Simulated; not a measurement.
Input (HF/3-21G): The .json file is the Basis Set Exchange's 3-21G.

Input:
```yaml
crystal:
  periodic: [false, false, false]
  atoms:
    - {symbol: C, position_ang: [-0.00546700, -0.33997900, 0.73796600]}
    - {symbol: N, position_ang: [0.02394900, 0.91170200, -0.00302400]}
    - {symbol: C, position_ang: [-0.01251700, -0.34468200, -0.73569500]}
    - {symbol: H, position_ang: [-0.92089600, -0.54042700, 1.28685000]}
    - {symbol: H, position_ang: [-0.93314900, -0.54860100, -1.27450500]}
    - {symbol: H, position_ang: [0.90328300, -0.58837300, 1.27827700]}
    - {symbol: H, position_ang: [0.89102900, -0.59654700, -1.28307900]}
basis:
  gaussian:
    orbitals: 3-21G.json
hamiltonian:
  xc: {name: HF}
magnetization: {spin_polarized: true, initial_magnetization: 1}
relax: {f_tol: 0.003, max_steps: 120}
```

From the output:

```
reference -3582.89425897 eV, -131.6689354441 hartree; 12, 11 occupied and 23, 24 virtual orbitals, 503 factors
relax step   2: F+E_penalty+E_count = -3582.89425897 eV  Δ(F+E_penalty+E_count) = -7.147e-2 eV  max|allowed force component| = 1.356e0 eV/Å  Δτ_max = 0.0308 Å  (31 SCF iters, accepted)
these checks for a lower state are left out or cut short: starts, cluster_reference, orbital_swaps, neighbouring_geometries, increment
integrals: 0.00 GiB planned
503 factors; integrals over basis functions are off by at most 5.4e-4 eV
mean field: 0.07 GiB planned
mean field -3582.92697001 eV, -131.6701375528 hartree, gradient 4.9e-5 eV, S^2 0.768469; 0 other end points of the search recorded, 0 dependent functions left out
the calculation of the forces begins
reference -3582.92697001 eV, -131.6701375528 hartree; 12, 11 occupied and 23, 24 virtual orbitals, 503 factors
relax step   3: F+E_penalty+E_count = -3582.92697001 eV  Δ(F+E_penalty+E_count) = -3.271e-2 eV  max|allowed force component| = 1.707e-1 eV/Å  Δτ_max = 0.0225 Å  (30 SCF iters, accepted)
these checks for a lower state are left out or cut short: starts, cluster_reference, orbital_swaps, neighbouring_geometries, increment
integrals: 0.00 GiB planned
503 factors; integrals over basis functions are off by at most 5.4e-4 eV
mean field: 0.07 GiB planned
mean field -3582.92815404 eV, -131.6701810649 hartree, gradient 3.6e-5 eV, S^2 0.769244; 0 other end points of the search recorded, 0 dependent functions left out
the calculation of the forces begins
reference -3582.92815404 eV, -131.6701810649 hartree; 12, 11 occupied and 23, 24 virtual orbitals, 503 factors
relax step   4: F+E_penalty+E_count = -3582.92815404 eV  Δ(F+E_penalty+E_count) = -1.184e-3 eV  max|allowed force component| = 2.736e-2 eV/Å  Δτ_max = 0.0074 Å  (30 SCF iters, accepted)
these checks for a lower state are left out or cut short: starts, cluster_reference, orbital_swaps, neighbouring_geometries, increment
integrals: 0.00 GiB planned
503 factors; integrals over basis functions are off by at most 5.4e-4 eV
mean field: 0.07 GiB planned
mean field evaluation 32: about -3582.9368 eV, gradient 3.8e-5 eV
mean field -3582.92821892 eV, -131.6701834494 hartree, gradient 3.5e-5 eV, S^2 0.769263; 0 other end points of the search recorded, 0 dependent functions left out
the calculation of the forces begins
reference -3582.92821892 eV, -131.6701834494 hartree; 12, 11 occupied and 23, 24 virtual orbitals, 503 factors
relax step   5: F+E_penalty+E_count = -3582.92821892 eV  Δ(F+E_penalty+E_count) = -6.489e-5 eV  max|allowed force component| = 9.652e-3 eV/Å  Δτ_max = 0.0012 Å  (30 SCF iters, accepted)
these checks for a lower state are left out or cut short: starts, cluster_reference, orbital_swaps, neighbouring_geometries, increment
integrals: 0.00 GiB planned
503 factors; integrals over basis functions are off by at most 5.4e-4 eV
mean field: 0.07 GiB planned
mean field -3582.92822152 eV, -131.6701835447 hartree, gradient 3.5e-5 eV, S^2 0.769241; 0 other end points of the search recorded, 0 dependent functions left out
the calculation of the forces begins
reference -3582.92822152 eV, -131.6701835447 hartree; 12, 11 occupied and 23, 24 virtual orbitals, 503 factors
relax step   6: F+E_penalty+E_count = -3582.92822152 eV  Δ(F+E_penalty+E_count) = -2.594e-6 eV  max|allowed force component| = 2.874e-4 eV/Å  Δτ_max = 0.0002 Å  (29 SCF iters, accepted)
integrals: 0.00 GiB planned
503 factors; integrals over basis functions are off by at most 5.4e-4 eV
mean field: 0.07 GiB planned
mean field -3582.92822152 eV, -131.6701835447 hartree, gradient 3.5e-5 eV, S^2 0.769241; 1 other end points of the search recorded, 0 dependent functions left out
the calculation of the forces begins
reference -3582.92822152 eV, -131.6701835447 hartree; 12, 11 occupied and 23, 24 virtual orbitals, 503 factors
Total energy: -3582.92822152 eV, -131.6701835447 hartree
Atom 0 at    -0.005809    -0.353679     0.741902 Å, force     0.000003     0.000150    -0.000287 eV/Å
Atom 1 at     0.025515     0.971334    -0.003222 Å, force    -0.000004    -0.000135     0.000000 eV/Å
Atom 2 at    -0.012896    -0.358407    -0.739540 Å, force     0.000005     0.000151     0.000286 eV/Å
Atom 3 at    -0.917489    -0.548630     1.269855 Å, force    -0.000281    -0.000033     0.000183 eV/Å
Atom 4 at    -0.929580    -0.556696    -1.257492 Å, force    -0.000283    -0.000035    -0.000180 eV/Å
Atom 5 at     0.899291    -0.596382     1.261317 Å, force     0.000281    -0.000048     0.000180 eV/Å
Atom 6 at     0.887199    -0.604447    -1.266031 Å, force     0.000279    -0.000049    -0.000183 eV/Å
Dipole moment:    -0.013259    -0.504744     0.001674 e Å
```

The geometry given is a B3LYP-D3(BJ)/def2-TZVP minimum.
